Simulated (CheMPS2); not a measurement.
# DMRG/ANO-RCC-MB run of CH5BN (SMILES B[N]C), part 2 of 2

CheMPS2 1.8.12. The steps go on from the part before.

## (3) The singlet cation: a single-point energy at DMRG/ANO-RCC-MB

Input file integrals.py:

```python
from pyscf import ao2mo, cc, dft, gto, mcscf, mp, scf
from pyscf.tools import fcidump

mol = gto.M(atom="""
B     -0.70656860     2.07132881    -1.82358571
N      0.11054898     0.52080852    -0.01644062
C      0.64175099    -1.57962207     1.46793925
H     -1.90446599     1.19487383    -3.56288964
H     -0.27023084     4.30177255    -1.74157160
H     -0.18216960    -1.42674322     3.36106689
H      2.67623014    -1.92411914     1.63518002
H     -0.19086234    -3.26658058     0.57523263
""", basis="ano-rcc-mb", unit="bohr", charge=1, spin=0, verbose=4)
print("basis functions = %d" % (mol.nao))
mf = scf.RHF(mol)
mf.conv_tol = 1e-10
mf.max_cycle = 200
mf.kernel()
if not mf.converged:
    mf = mf.newton().run(mf.mo_coeff, mf.mo_occ)
print("E(HF) = %.10f" % (mf.e_tot))
# single-reference ladder for comparison
ref = mf
pt = mp.MP2(ref, frozen=3).run()
mycc = cc.CCSD(ref, frozen=3)
mycc.max_cycle = 150
mycc.kernel()
print("E(MP2) = %.10f" % (pt.e_tot))
if mycc.converged:
    print(f"E(CCSD) = {mycc.e_tot:.10f}")
    print(f"E(CCSD(T)) = {mycc.e_tot + mycc.ccsd_t():.10f}")
    print("T1 diagnostic = %.4f" % (mycc.get_t1_diagnostic()))
# a few density functionals on the same geometry and basis
ks = dft.RKS(mol, xc="tpss").set(conv_tol=1e-9, verbose=3).run()
if ks.converged:
    print("E(TPSS) = %.8f" % (ks.e_tot))
ks = dft.RKS(mol, xc="pbe").set(conv_tol=1e-9, verbose=3).run()
if ks.converged:
    print(f"E(PBE) = {ks.e_tot:.8f}")
ks = dft.RKS(mol, xc="camb3lyp").set(conv_tol=1e-9, verbose=3).run()
if ks.converged:
    print(f"E(CAM-B3LYP) = {ks.e_tot:.8f}")
# rotate to MP2 natural orbitals
occ_no, mo = mcscf.addons.make_natural_orbitals(mp.MP2(mf, frozen=3).run())
mf.mo_coeff = mo
# FCIDUMP for the DMRG program
cas = mcscf.CASCI(mf, 17, 16)
h1, ecore = cas.get_h1eff()
fcidump.from_integrals("FCIDUMP", h1, cas.get_h2eff(), 17, 16, nuc=ecore, ms=0)
```

Input file dmrg.input:

```
FCIDUMP = FCIDUMP
GROUP = 0
MULTIPLICITY = 1
NELECTRONS = 16
IRREP = 0
EXCITATION = 0
SWEEP_STATES = 62, 125, 250, 250
SWEEP_ENERGY_CONV = 1e-04, 1e-04, 1e-04, 1e-06
SWEEP_MAX_SWEEPS = 3, 2, 2, 6
SWEEP_NOISE_PREFAC = 0.05, 0.05, 0.005, 0.0
SWEEP_DVDSON_RTOL = 1e-04, 1e-04, 1e-04, 1e-05
NOCC = 0
NACT = 17
NVIR = 0
MOLCAS_FIEDLER = TRUE
PRINT_CORR = FALSE
TMP_FOLDER = .
```

Started as:

```console
$ python integrals.py && chemps2 --file=dmrg.input
```

The log of the run:

```text
$ python integrals.py

[INPUT] verbose = 4
[INPUT] num. atoms = 8
[INPUT] num. electrons = 22
[INPUT] charge = 1
[INPUT] spin (= nelec alpha-beta = 2S) = 0
[INPUT] symmetry False subgroup None
[INPUT] Mole.unit = bohr
[INPUT] Symbol           X                Y                Z      unit          X                Y                Z       unit  Magmom
[INPUT]  1 B     -0.373900001072   1.096100002574  -0.964999999891 AA   -0.706568600000   2.071328810000  -1.823585710000 Bohr   0.0
[INPUT]  2 N      0.058500000906   0.275600000037  -0.008700001437 AA    0.110548980000   0.520808520000  -0.016440620000 Bohr   0.0
[INPUT]  3 C      0.339599998993  -0.835900001310   0.776799998115 AA    0.641750990000  -1.579622070000   1.467939250000 Bohr   0.0
[INPUT]  4 H     -1.007800000880   0.632300000761  -1.885400002511 AA   -1.904465990000   1.194873830000  -3.562889640000 Bohr   0.0
[INPUT]  5 H     -0.143000002216   2.276400000021  -0.921600001905 AA   -0.270230840000   4.301772550000  -1.741571600000 Bohr   0.0
[INPUT]  6 H     -0.096400000842  -0.754999997859   1.778600002566 AA   -0.182169600000  -1.426743220000   3.361066890000 Bohr   0.0
[INPUT]  7 H      1.416200001265  -1.018199999983   0.865300002336 AA    2.676230140000  -1.924119140000   1.635180020000 Bohr   0.0
[INPUT]  8 H     -0.101000000751  -1.728600000570   0.304399998774 AA   -0.190862340000  -3.266580580000   0.575232630000 Bohr   0.0

nuclear repulsion = 63.8586452962899
number of shells = 11
number of NR pGTOs = 163
number of NR cGTOs = 20
basis = ano-rcc-mb
ecp = {}
CPU time:         0.41
basis functions = 20

******** <class 'pyscf.scf.hf.RHF'> ********
method = RHF
initial guess = minao
damping factor = 0
level_shift factor = 0
DIIS = <class 'pyscf.scf.diis.CDIIS'>
diis_start_cycle = 1
diis_space = 8
diis_damp = 0
SCF conv_tol = 1e-10
SCF conv_tol_grad = None
SCF max_cycles = 200
direct_scf = True
direct_scf_tol = 1e-13
chkfile to save SCF result = tmp6emyg7n3
max_memory 1800 MB (current use 122 MB)
Set gradient conv threshold to 1e-05
Initial guess from minao.
init E= -120.142193554627
  HOMO = -0.265364811134011  LUMO = -0.158928356383737  gap/eV = 2.89628
cycle= 1 E= -119.250324076818  delta_E= 0.892  |g|= 0.398  |ddm|=  3.5
  HOMO = -0.804897876490946  LUMO = -0.408171000900465  gap/eV = 10.79549
cycle= 2 E= -119.301238112601  delta_E= -0.0509  |g|= 0.205  |ddm|= 0.802
  HOMO = -0.754475534354491  LUMO = -0.32602807374735  gap/eV = 11.65865
cycle= 3 E= -119.317605942904  delta_E= -0.0164  |g|= 0.0774  |ddm|= 0.306
  HOMO = -0.768250631028768  LUMO = -0.32420488082986  gap/eV = 12.08310
cycle= 4 E= -119.321115558576  delta_E= -0.00351  |g|= 0.0242  |ddm|= 0.143
  HOMO = -0.77444494177156  LUMO = -0.318333399647195  gap/eV = 12.41143
cycle= 5 E= -119.321927877067  delta_E= -0.000812  |g|= 0.0101  |ddm|= 0.0722
  HOMO = -0.776980401710587  LUMO = -0.316815642783044  gap/eV = 12.52172
cycle= 6 E= -119.322090372848  delta_E= -0.000162  |g|= 0.00132  |ddm|= 0.0458
  HOMO = -0.777046088499688  LUMO = -0.316404530827789  gap/eV = 12.53470
cycle= 7 E= -119.322092376687  delta_E= -2e-06  |g|= 0.000346  |ddm|= 0.00456
  HOMO = -0.777130302650482  LUMO = -0.316378470626132  gap/eV = 12.53770
cycle= 8 E= -119.322092523595  delta_E= -1.47e-07  |g|= 6.47e-05  |ddm|= 0.00137
  HOMO = -0.777124828438739  LUMO = -0.316389357896937  gap/eV = 12.53725
cycle= 9 E= -119.322092527173  delta_E= -3.58e-09  |g|= 8.25e-06  |ddm|= 0.000206
  HOMO = -0.777125693500503  LUMO = -0.316386176258899  gap/eV = 12.53736
cycle= 10 E= -119.322092527245  delta_E= -7.12e-11  |g|= 2.89e-06  |ddm|= 2.77e-05
  HOMO = -0.777125345854579  LUMO = -0.316386128447002  gap/eV = 12.53735
Extra cycle  E= -119.322092527254  delta_E= -9.09e-12  |g|= 1.83e-06  |ddm|= 6.49e-06
converged SCF energy = -119.322092527254
E(HF) = -119.3220925273

******** <class 'pyscf.mp.mp2.RMP2'> ********
nocc = 8, nmo = 17
frozen orbitals 3
max_memory 1800 MB (current use 129 MB)
E(RMP2) = -119.467987748368  E_corr = -0.14589522111435
E(SCS-RMP2) = -119.473495663967  E_corr = -0.151403136713409
E_corr(same-spin) = -0.0273128407197814
E_corr(oppo-spin) = -0.118582380394568

[... 12 lines left out ...]
Init t2, MP2 energy = -119.467987752555  E_corr(MP2) -0.145895225301329
[... 15 lines left out ...]
CCSD converged
[... 15 lines left out ...]
converged SCF energy = -120.157449083906
[... 10 lines left out ...]
converged SCF energy = -119.970249864334
[... 10 lines left out ...]
converged SCF energy = -120.051888387075
[... 80 lines left out ...]
***     Minimum energy           = -119.424587463067
***     Maximum discarded weight = 0
[... 34 lines left out ...]
***     Minimum energy           = -119.504940420844
***     Maximum discarded weight = 2.85660688514306e-05
[... 6 lines left out ...]
***     Minimum energy           = -119.513131154885
***     Maximum discarded weight = 0.000203582207744144
[... 5 lines left out ...]
***     Minimum energy           = -119.514326471634
***     Maximum discarded weight = 0.000210431448774609
[... 6 lines left out ...]
***     Minimum energy           = -119.514950070294
***     Maximum discarded weight = 0.000221733637905534
[... 5 lines left out ...]
***     Minimum energy           = -119.514994632247
***     Maximum discarded weight = 0.000222593645232543
[... 7 lines left out ...]
***     Maximum discarded weight during the last sweep     = 0.000222593645232543
[... 5 lines left out ...]
***     Minimum energy           = -119.517712643369
***     Maximum discarded weight = 1.54237817260629e-05
[... 5 lines left out ...]
***     Minimum energy           = -119.518925241055
***     Maximum discarded weight = 0.000100021675053957
[... 6 lines left out ...]
***     Minimum energy           = -119.519561939974
***     Maximum discarded weight = 0.000127357696731329
******************************************************************
[... 15 site updates ...]
******************************************************************
***  Information on right sweep 1 of instruction 1:
***     Elapsed wall time        = 3.069269 seconds
***     Minimum energy           = -119.519676326336
***     Maximum discarded weight = 0.000132506052514582
***     Energy difference with respect to previous leftright sweep = 0.000442059631552638
******************************************************************
***  Information on completed instruction 1:
***     The reduced virtual dimension DSU(2)               = 125
***     The total number of reduced MPS variables          = 60063
***     Minimum energy encountered during all instructions = -119.519676326336
***     Minimum energy encountered during the last sweep   = -119.519676326336
***     Maximum discarded weight during the last sweep     = 0.000132506052514582
******************************************************************
[... 15 site updates ...]
******************************************************************
***  Information on left sweep 0 of instruction 2:
***     Elapsed wall time        = 7.326986 seconds
***     Minimum energy           = -119.521296544697
***     Maximum discarded weight = 1.11330067864515e-05
******************************************************************
[... 15 site updates ...]
******************************************************************
***  Information on right sweep 0 of instruction 2:
***     Elapsed wall time        = 12.042912 seconds
***     Minimum energy           = -119.521805141399
***     Maximum discarded weight = 4.37404257718138e-05
***     Energy difference with respect to previous leftright sweep = 0.00244991203268796
******************************************************************
[... 15 site updates ...]
******************************************************************
***  Information on left sweep 1 of instruction 2:
***     Elapsed wall time        = 11.405966 seconds
***     Minimum energy           = -119.522118384233
***     Maximum discarded weight = 5.69258271868206e-05
******************************************************************
[... 15 site updates ...]
******************************************************************
***  Information on right sweep 1 of instruction 2:
***     Elapsed wall time        = 10.69066 seconds
***     Minimum energy           = -119.522138856307
***     Maximum discarded weight = 5.76347327870408e-05
***     Energy difference with respect to previous leftright sweep = 0.000168493856591567
******************************************************************
***  Information on completed instruction 2:
***     The reduced virtual dimension DSU(2)               = 250
***     The total number of reduced MPS variables          = 191332
***     Minimum energy encountered during all instructions = -119.522138856307
***     Minimum energy encountered during the last sweep   = -119.522138856307
***     Maximum discarded weight during the last sweep     = 5.76347327870408e-05
******************************************************************
[... 15 site updates ...]
******************************************************************
***  Information on left sweep 0 of instruction 3:
***     Elapsed wall time        = 17.126162 seconds
***     Minimum energy           = -119.522174083246
***     Maximum discarded weight = 5.90296445978682e-05
******************************************************************
[... 15 site updates ...]
******************************************************************
***  Information on right sweep 0 of instruction 3:
***     Elapsed wall time        = 17.262751 seconds
***     Minimum energy           = -119.522175727378
***     Maximum discarded weight = 5.91055619342049e-05
***     Energy difference with respect to previous leftright sweep = 1.05874868268074e-05
******************************************************************
[... 15 site updates ...]
******************************************************************
***  Information on left sweep 1 of instruction 3:
***     Elapsed wall time        = 17.081914 seconds
***     Minimum energy           = -119.522186320438
***     Maximum discarded weight = 5.93554244011932e-05
******************************************************************
[... 15 site updates ...]
******************************************************************
***  Information on right sweep 1 of instruction 3:
***     Elapsed wall time        = 17.184343 seconds
***     Minimum energy           = -119.522186286193
***     Maximum discarded weight = 5.93217618152211e-05
***     Energy difference with respect to previous leftright sweep = 8.09311212890407e-06
******************************************************************
[... 15 site updates ...]
******************************************************************
***  Information on left sweep 2 of instruction 3:
***     Elapsed wall time        = 17.032384 seconds
***     Minimum energy           = -119.522191832988
***     Maximum discarded weight = 5.98614396560678e-05
******************************************************************
[... 15 site updates ...]
******************************************************************
***  Information on right sweep 2 of instruction 3:
***     Elapsed wall time        = 17.067529 seconds
***     Minimum energy           = -119.522191822342
***     Maximum discarded weight = 5.98603822005456e-05
***     Energy difference with respect to previous leftright sweep = 1.17979887193087e-06
******************************************************************
[... 15 site updates ...]
******************************************************************
***  Information on left sweep 3 of instruction 3:
***     Elapsed wall time        = 16.982188 seconds
***     Minimum energy           = -119.522192565797
***     Maximum discarded weight = 5.99824391425285e-05
******************************************************************
[... 15 site updates ...]
******************************************************************
***  Information on right sweep 3 of instruction 3:
***     Elapsed wall time        = 17.109447 seconds
***     Minimum energy           = -119.522192566577
***     Maximum discarded weight = 5.99839349046694e-05
***     Energy difference with respect to previous leftright sweep = 2.04335321996041e-07
******************************************************************
***  Information on completed instruction 3:
***     The reduced virtual dimension DSU(2)               = 250
***     The total number of reduced MPS variables          = 190685
***     Minimum energy encountered during all instructions = -119.522192566577
***     Minimum energy encountered during the last sweep   = -119.522192566577
***     Maximum discarded weight during the last sweep     = 5.99839349046694e-05
******************************************************************
```

Wall time 3.8 min (1 thread of Intel Xeon 6975P-C (Granite Rapids), shared host); peak memory 0.2 GiB.

## (4) What came out

This closing draws on all 2 parts.

Level: DMRG/ANO-RCC-MB, 3 core orbitals frozen.

```
                                          quantity          value
              run 1, DMRG/ANO-RCC-MB: total energy  -119.89325 Eh
                      singlet cation: total energy  -119.52219 Eh
    singlet cation: T1 diagnostic of the CCSD step          0.047
vertical ionisation energy (to the singlet cation)      10.097 eV
```

The vertical ionisation energy comes to 10.10 eV (233 kcal/mol). Only the singlet of the ionised species was computed; a triplet could lie lower. In a minimal basis such a difference can be off by several eV, whatever the method. The basis (run 1, DMRG/ANO-RCC-MB) was made for a relativistic Hamiltonian, but the run is non-relativistic. The T1 diagnostic (singlet cation) of 0.047 is above the customary mark for such species, so a single reference may not serve. The basis (singlet cation) was made for a relativistic Hamiltonian, but the run is non-relativistic.
